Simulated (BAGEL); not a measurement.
# CN− (cyanide): CASPT2(10,8)/6-31G(d) (density fitting with qzvpp-jkfit, spherical functions)

What is the vertical singlet–triplet gap of CN− (cyanide) at CASPT2(10,8)/6-31G* (density fitting with qzvpp-jkfit, spherical functions)? 

The calculation is run with BAGEL 1.2.2.

### Step 1. The molecule

CN−: 2 atoms, total charge -1, spin state singlet. As SMILES, `[C-]#N`. Geometry: relaxed at PBE0-D4/def2-TZVPD.

Bond lengths: C1–N2 1.170 Å.

### Step 2. The energy at CASPT2(10,8)/6-31G(d) (density fitting with qzvpp-jkfit, spherical functions)

calc.json

```json
{ "bagel" : [

{
  "title" : "molecule",
  "basis" : "6-31gs.json",
  "df_basis" : "qzvpp-jkfit",
  "angstrom" : true,
  "geometry" : [
    { "atom" : "C", "xyz" : [    0.499700,   -0.161700,    0.257300 ] },
    { "atom" : "N", "xyz" : [   -0.499700,    0.161700,   -0.257300 ] }
  ]
},
{ "title" : "hf", "charge" : -1 },
{ "title" : "casscf", "nstate" : 1, "nact" : 8, "nclosed" : 2, "charge" : -1, "nspin" : 0, "maxiter" : 200, "natocc" : true },
{ "title" : "print", "file" : "orbitals.molden", "orbitals" : true },
{ "title" : "smith", "method" : "caspt2", "ms" : true, "xms" : true, "sssr" : true, "shift" : 0.0, "ncore" : 2 }

]}
```

The basis set 6-31G* is read from a file made from the Basis Set Exchange's data (not shown).

Run with:

```sh
$ BAGEL_NUM_THREADS=1 BAGEL calc.json > calc.out
```

Output:

```text
* using 1 threads per process

  ===============================================================
  ===============================================================

  *** Geometry ***

  { "atom" : "C", "xyz" : [      0.944296,     -0.305569,      0.486227 ] },
  { "atom" : "N", "xyz" : [     -0.944296,      0.305569,     -0.486227 ] },

  Number of auxiliary basis functions:      152

  Since a DF basis is specified, we compute 2- and 3-index integrals:
    o Being stored without compression. Storage requirement is 0.001 GB

  Number of basis functions:       28
  Number of electrons      :       13

    * METHOD: MOLECULE                             0.02

  *** RHF ***

  === Nuclear Repulsion ===
    19.0009562819

      * DIIS with orbital gradients will be used.

  === RHF iteration (6-31gs.json) ===
      0        -92.12438971          0.04731063           0.00
      1        -92.20985661          0.03790194           0.00
      2        -92.28357036          0.00380961           0.00
      3        -92.28451622          0.00097587           0.00
      4        -92.28460698          0.00010356           0.00
      5        -92.28460838          0.00002481           0.00
      6        -92.28460847          0.00000478           0.00
      7        -92.28460847          0.00000105           0.00
      8        -92.28460847          0.00000020           0.00
      9        -92.28460847          0.00000004           0.00
     10        -92.28460847          0.00000002           0.00
     11        -92.28460847          0.00000000           0.00
    * SCF iteration converged.

    * Permanent dipole moment:
           (    0.096309,    -0.031165,     0.049591) a.u.

    * METHOD: HF                                   0.04

  ---------------------------
      CASSCF calculation
  ---------------------------

    * nstate   :      1
    * nclosed  :      2
    * nact     :      8
    * nvirt    :     18
  === CASSCF iteration (6-31gs.json) ===

    * Using the second-order algorithm

      0  0       -92.34368785     9.41e-03      0.02

      1  0       -92.38358592     3.74e-03      0.03

      2  0       -92.39916519     1.96e-03      0.03

      3  0       -92.40232798     8.22e-04      0.03

      4  0       -92.40275296     3.42e-04      0.03

      5  0       -92.40280567     1.34e-04      0.04

      6  0       -92.40281254     5.12e-05      0.04

      7  0       -92.40281347     1.94e-05      0.03

      8  0       -92.40281360     7.30e-06      0.03

      9  0       -92.40281362     2.74e-06      0.03

     10  0       -92.40281362     1.02e-06      0.03

     11  0       -92.40281362     3.82e-07      0.03

     12  0       -92.40281362     1.42e-07      0.03

     13  0       -92.40281362     5.31e-08      0.03

     14  0       -92.40281362     1.98e-08      0.03

     15  0       -92.40281362     7.42e-09      0.03

    * Second-order optimization converged. *

     guess   0:   closed 11111...             open ........

  === FCI iteration ===

      0  0       -92.28220395     9.09e-03      0.00
      1  0       -92.39022356     3.30e-03      0.00
      2  0       -92.40178926     9.24e-04      0.00
      3  0       -92.40264868     3.61e-04      0.00
      4  0       -92.40280417     9.34e-05      0.00
      5  0       -92.40281307     2.23e-05      0.00
      6  0       -92.40281358     5.76e-06      0.00
      7  0       -92.40281362     1.85e-06      0.00
      8  0       -92.40281362     6.20e-07      0.00
      9  0       -92.40281362     1.94e-07      0.00
     10  0       -92.40281362     5.27e-08      0.00
     11  0       -92.40281362     1.01e-08      0.00
     12  0       -92.40281362     2.54e-09      0.00
     13  0       -92.40281362     6.07e-10      0.00
     14  0       -92.40281362     1.47e-10      0.00
     15  0 *     -92.40281362     3.86e-11      0.00

     * ci vector, state   0, <S^2> = 0.0000
       22222...     0.9672886779
       2222.2..    -0.1115117970
       222.2.2.    -0.1115117970
       222baba.     0.0745609157
       222abab.     0.0745609157

    * METHOD: CASSCF                               0.55

    * METHOD: PRINT                                0.00

  === SMITH program ===

    * freezing 2 orbitals

    * Approximate memory requirement for SMITH calulation per MPI process:
      o Storage requirement for T-amplitude, lambda, and residual is 0.00 GB
      o Storage requirement for MO integrals is 0.00 GB
    * Calculating and saving rdm4f

    * Zeroth order energy : state  0       -3.0823954054

    * CASPT2 iteration is performed using redundant basis

      ---- iteration ----

        0    -0.15336550     0.01114364      0.11
        1    -0.15434291     0.00110920      0.12
        2    -0.15435824     0.00013542      0.12
        3    -0.15435846     0.00001745      0.11
        4    -0.15435846     0.00000185      0.11
        5    -0.15435846     0.00000021      0.11

      -------------------

    * CASPT2 energy : state  0      -92.5571720820
        reference weight              0.9564946096

    * METHOD: SMITH                                1.60

  ===============================================================
```

It took 2.4 s on 1 thread of Arm Neoverse V2, shared host; peak memory 0.2 GiB.

### Step 3. The triplet

caspt2.json

```json
{ "bagel": [

{
  "title": "molecule",
  "basis": "6-31gs.json",
  "df_basis": "qzvpp-jkfit",
  "angstrom": "true",
  "geometry": [
    { "atom": "C", "xyz": [    0.499700,   -0.161700,    0.257300 ] },
    { "atom": "N", "xyz": [   -0.499700,    0.161700,   -0.257300 ] }
  ]
},
{
  "title": "hf",
  "charge": -1
},
{
  "title": "casscf",
  "nstate": 1,
  "nact": 8,
  "nclosed": 2,
  "charge": -1,
  "nspin": 2,
  "maxiter": 200,
  "natocc": "true"
},
{
  "title": "print",
  "file": "orbitals.molden",
  "orbitals": "true"
},
{
  "title": "smith",
  "method": "caspt2",
  "ms": "true",
  "xms": "true",
  "sssr": "true",
  "shift": 0.0,
  "ncore": 2
}

]}
```

The basis set 6-31G* is read from a file made from the Basis Set Exchange's data (not shown).

Run with:

```sh
$ BAGEL_NUM_THREADS=1 BAGEL caspt2.json > caspt2.out
```

Output:

```text
* using 1 threads per process

  ===============================================================
  ===============================================================

  *** Geometry ***

  { "atom" : "C", "xyz" : [      0.944296,     -0.305569,      0.486227 ] },
  { "atom" : "N", "xyz" : [     -0.944296,      0.305569,     -0.486227 ] },

  Number of auxiliary basis functions:      152

  Since a DF basis is specified, we compute 2- and 3-index integrals:
    o Being stored without compression. Storage requirement is 0.001 GB

  Number of basis functions:       28
  Number of electrons      :       13

    * METHOD: MOLECULE                             0.02

  *** RHF ***

  === Nuclear Repulsion ===
    19.0009562819

      * DIIS with orbital gradients will be used.

  === RHF iteration (6-31gs.json) ===
      0        -92.12438971          0.04731063           0.00
      1        -92.20985661          0.03790194           0.00
      2        -92.28357036          0.00380961           0.00
      3        -92.28451622          0.00097587           0.00
      4        -92.28460698          0.00010356           0.00
      5        -92.28460838          0.00002481           0.00
[... 4 lines of this table left out ...]
     10        -92.28460847          0.00000002           0.00
     11        -92.28460847          0.00000000           0.00
    * SCF iteration converged.

    * Permanent dipole moment:
           (    0.096309,    -0.031165,     0.049591) a.u.

    * METHOD: HF                                   0.03

  ---------------------------
      CASSCF calculation
  ---------------------------

    * nstate   :      1
    * nclosed  :      2
    * nact     :      8
    * nvirt    :     18
  === CASSCF iteration (6-31gs.json) ===

    * Using the second-order algorithm

      0  0       -92.08118516     2.58e-02      0.02

      1  0       -92.12027473     5.09e-03      0.03

      2  0       -92.13185909     2.06e-03      0.03

[... 23 lines of this table left out ...]

     15  0       -92.13554123     5.21e-09      0.03

    * Second-order optimization converged. *

     guess   0:   closed 1111....             open ....11..

  === FCI iteration ===

      0  0       -92.05898675     7.16e-03      0.00
      1  0       -92.11416857     2.35e-03      0.00
      2  0       -92.12429603     1.73e-03      0.00
      3  0       -92.13321860     1.46e-03      0.00
      4  0       -92.13536369     4.16e-04      0.00
      5  0       -92.13552122     1.35e-04      0.00
[... 12 lines of this table left out ...]
     18  0       -92.13554123     1.20e-09      0.00
     19  0       -92.13554123     6.15e-10      0.00
    ** throwing out 1 trial vectors **
     20  0       -92.13554123     3.39e-10      0.00
    ** throwing out 1 trial vectors **
     21  0       -92.13554123     1.62e-10      0.00
    ** throwing out 1 trial vectors **
     22  0 *     -92.13554123     7.13e-11      0.00

     * ci vector, state   0, <S^2> = 2.0000
       2222aa..     0.6918235724
       222a2.a.    -0.6918235722
       222a.2a.     0.1039850334
       222.aa2.    -0.1039850333

    * METHOD: CASSCF                               0.48

    * METHOD: PRINT                                0.00

  === SMITH program ===

    * freezing 2 orbitals

    * Approximate memory requirement for SMITH calulation per MPI process:
      o Storage requirement for T-amplitude, lambda, and residual is 0.00 GB
      o Storage requirement for MO integrals is 0.00 GB
    * Calculating and saving rdm4f

    * Zeroth order energy : state  0       -2.4071845192

    * CASPT2 iteration is performed using redundant basis

      ---- iteration ----

        0    -0.17676247     0.00943032      0.05
        1    -0.17750716     0.00079222      0.05
        2    -0.17751812     0.00009252      0.05
        3    -0.17751827     0.00001097      0.05
        4    -0.17751828     0.00000144      0.05
        5    -0.17751828     0.00000016      0.05

      -------------------

    * CASPT2 energy : state  0      -92.3130595101
        reference weight              0.9446799869

    * METHOD: SMITH                                1.11

  ===============================================================
```

It took 1.8 s on 1 thread of Arm Neoverse V2, shared host; peak memory 0.14 GiB.

### Step 4. Results

At CASPT2(10,8)/6-31G* (density fitting with qzvpp-jkfit, spherical functions), 2 core orbitals frozen:

| quantity | value |
| --- | --- |
| singlet: total energy | -92.55717 Eh |
| triplet: total energy | -92.31306 Eh |
| vertical energy of the triplet above the singlet | 6.643 eV |

At this shape the triplet lies 6.64 eV (153 kcal/mol) above the singlet. For an anion a state so high probably lies above electron detachment.
